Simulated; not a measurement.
Calculated with an electronic-structure code (gas phase, PBE0-D4/def2-TZVP geometries, no zero-point term in ΔE). CBS: MP2 limit from def2 TZ/QZ plus the TZ coupled-cluster correction, frozen cores. This one scheme is used for every species. DFT in def2-TZVPP. B3LYP here is the variant with VWN-RPA as its local correlation; programs differ in this. HSE06 is defined as in plane-wave codes. One conformer a species, not always the lowest.

Consider the substitution at a C–C bond: `C=COC(C)C` + H–F → `C=COC(C)F` + CH₄.

`C=COC(C)C`:

```xyz
16

C     1.468    0.291   -1.832
C     1.562   -0.607   -0.854
O     0.825   -0.731    0.261
C    -0.234    0.200    0.485
C    -0.495    0.194    1.973
C    -1.459   -0.188   -0.319
H     0.725    1.075   -1.866
H     2.177    0.238   -2.647
H     2.323   -1.381   -0.880
H     0.115    1.195    0.183
H     0.402    0.480    2.524
H    -1.293    0.897    2.220
H    -0.800   -0.802    2.301
H    -2.253    0.549   -0.177
H    -1.234   -0.249   -1.385
H    -1.829   -1.161    0.011
```

H–F:

```xyz
2

F    -0.177   -0.055   -0.421
H     0.177    0.055    0.421
```

`C=COC(C)F`:

Z-matrix (Å, degrees):
```
C
C 1 1.499
F 1 1.382 2 109.1
O 1 1.385 2 108.8 3 119.6
H 1 1.097 2 113.3 3 -118.1
H 2 1.091 1 109.6 3 -62.0
H 2 1.090 1 109.7 3 58.0
H 2 1.090 1 110.0 3 178.0
C 4 1.359 1 117.9 2 167.3
C 9 1.326 4 128.0 1 11.4
H 9 1.084 4 109.8 1 -168.6
H 10 1.081 9 123.5 4 3.4
H 10 1.081 9 118.4 4 -178.4
```

CH₄:

Z-matrix (Å, degrees):
```
C
H 1 1.090
H 1 1.090 2 109.5
H 1 1.090 2 109.5 3 -120.0
H 1 1.090 2 109.5 3 120.0
```

```
             level  ΔE (kJ/mol)
         r2SCAN-D4         -8.2
              BLYP        -19.3
             B3LYP        -14.8
             HSE06         -3.8
         CAM-B3LYP        -14.5
       HF/def2-SVP        -31.4
     CCSD/def2-SVP        -12.2
SCS-MP2/def2-TZVPP          6.5
```

Q: What does CCSD(T)/CBS give? (Estimate.)

A: the program gave: +9.9 kJ/mol. The listed levels differ from it by -18.1, -29.2, -24.7, -13.7, -24.4, -41.3, -22.1, -3.4 kJ/mol.

Largest T1 diagnostic among the species: 0.012.

Leaving LDA and LC-ωPBE aside and taking each functional with its dispersion term where it has one, the values, not all of them listed here, spread over 15.1 kJ/mol, from B97M-V to PBE-QIDH. LDA lies +7.4 kJ/mol from PBE without D4. At CCSD(T), def2-SVP lies −20.8 kJ/mol from the extrapolated value and def2-TZVPP −4.7 kJ/mol. From PBE to PBE0 (25 % exact exchange), in def2-TZVPP and without D4, ΔE moves by +3.8 kJ/mol.

CCSD(T)/CBS has its own doubt, a few kJ/mol and more with outer-core shells, so smaller differences from it don't rank the levels.

Wall times of runs on species here (2 to 16 atoms): CCSD(T)/def2-SVP single point (4 runs), 0.15 to 14 s each on 2 to 4 threads, plus one NVIDIA H100 GPU for one of the runs; B97M-V/def2-TZVPP single point (4 runs), 0.45 to 12 s each on 2 to 4 threads, plus one NVIDIA H100 GPU for one of the runs; PBE0-D4/def2-TZVP relaxation (4 runs), 0.76 to 40 s each on 2 to 4 threads, plus one NVIDIA H100 GPU for one of the runs; PBE0-D4/def2-TZVP vibrational analysis (4 runs), 1.2 s to 3.8 min each on 2 to 4 threads, plus one NVIDIA H100 GPU for one of the runs. They ran on AMD EPYC 7R13 or Arm Neoverse V1 (where recorded). Some hosts and some GPUs were shared, and the program was a development build.
